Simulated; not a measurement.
System: hydrogen isocyanide, CHN, net charge 0, singlet state. SMILES: [C-]#[NH+]
Geometry: optimised at B3LYP-D3(BJ)/def2-TZVP.

Wanted: atomisation energy, in kcal/mol. Conventions: no spin-orbit coupling; no dispersion term unless named; non-relativistic; six Cartesian d functions in 6-31G* and its kin unless marked 5d; frozen cores in correlated levels; open shells spin-unrestricted; atomisation electronic, to ground-state atoms. CBS marks a two-point X^-3 extrapolation of the correlation energy; Hartree-Fock from the larger set (for Q and 5 zeta extrapolated as (X+1)exp(-9√X)). Ab initio and DFT rows: single points at B3LYP-D3(BJ) geometries.

| species | coefficient | E at B3LYP/6-31G*, Eh | E at B3LYP/def2-TZVPD, Eh |
|---|---|---|---|
| [C-]#[NH+] (CHN) | -1 | -93.39577 | -93.44200 |
| C atom | +1 | -37.84628 | -37.85953 |
| H atom | +1 | -0.50027 | -0.50215 |
| N atom | +1 | -54.58449 | -54.60405 |

Coupled cluster is a level with limits of its own, used here on species with T1 under 0.025 (0.045 for open shells) and stable references: CCSD(T)/CBS(cc-pVQZ,cc-pV5Z). Value to compare with, CCSD(T)/CBS(cc-pVQZ,cc-pV5Z): 296.5 kcal/mol. 1 Eh = 627.5095 kcal/mol.

Task: Compute it at each level from the table, and compare with CCSD(T)/CBS(cc-pVQZ,cc-pV5Z).

Result: 
- B3LYP/6-31G*: the sum of coefficient times E is 0.46473 Eh, or 291.62 kcal/mol. Result: 291.6 kcal/mol. Its difference against CCSD(T)/CBS(cc-pVQZ,cc-pV5Z) is -4.9 kcal/mol.
- B3LYP/def2-TZVPD: the sum of coefficient times E is 0.47627 Eh, or 298.86 kcal/mol. Result: 298.9 kcal/mol. Its difference against CCSD(T)/CBS(cc-pVQZ,cc-pV5Z) is 2.4 kcal/mol.
